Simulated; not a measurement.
The cluster C₅⁻, relaxed as a doublet with UKS PBE-D4/def2-SVPD, starting from the GFN1-xTB geometry. Force threshold 0.02 eV/Å.

The highest occupied level of the charge -1 doublet lies above zero (up to 0.29 eV). It is a level of α spin, whose loss leaves a singlet; that state wasn't run at this geometry and level. The electron is either unbound and held by the finite basis, or the level is raised by self-interaction error. Another isomer (doublet) lies 2.98 eV lower at PBE0-D4/def2-TZVPD; other spin states weren't run for this one.

Start:

```xyz
5

C     1.244   -0.612   -0.133
C     0.210    0.091   -0.725
C    -1.023    0.707   -0.624
C    -0.892   -0.072    0.549
C     0.462   -0.113    0.933
```

```json
{"step": "1", "energy (eV)": "-5165.4923", "largest force component (eV/Å)": "1.957", "SCF passes": "37"}
{"step": "2", "energy (eV)": "-5165.5847", "largest force component (eV/Å)": "0.717", "SCF passes": "40"}
{"step": "3", "energy (eV)": "-5165.6255", "largest force component (eV/Å)": "0.407", "SCF passes": "39"}
{"step": "4 (rejected)", "energy (eV)": "-5165.5990", "largest force component (eV/Å)": "1.065", "SCF passes": "44"}
{"step": "5", "energy (eV)": "-5165.6391", "largest force component (eV/Å)": "0.156", "SCF passes": "38"}
{"step": "6 (rejected)", "energy (eV)": "-5165.6364", "largest force component (eV/Å)": "0.233", "SCF passes": "40"}
{"step": "7", "energy (eV)": "-5165.6408", "largest force component (eV/Å)": "0.075", "SCF passes": "41"}
{"step": "8", "energy (eV)": "-5165.6409", "largest force component (eV/Å)": "0.061", "SCF passes": "42"}
{"step": "9", "energy (eV)": "-5165.6412", "largest force component (eV/Å)": "0.037", "SCF passes": "41"}
{"step": "10 (rejected)", "energy (eV)": "-5165.6410", "largest force component (eV/Å)": "0.078", "SCF passes": "41"}
{"step": "11", "energy (eV)": "-5165.6412", "largest force component (eV/Å)": "0.004", "SCF passes": "29"}
```

Force components are those of the run's own axes.

End:

```xyz
5

C     1.282   -0.629   -0.151
C     0.196    0.085   -0.679
C    -1.048    0.731   -0.655
C    -0.942   -0.075    0.535
C     0.512   -0.111    0.950
```

By distances, no bond broke or formed. The bond that changes most is C4–C5, from 1.41 to 1.51 Å (atoms count from 1).

No frequencies were taken in this run, so the end may be a saddle point.

Run time 9.5 s (4 threads of Arm Neoverse V2 on a shared host).
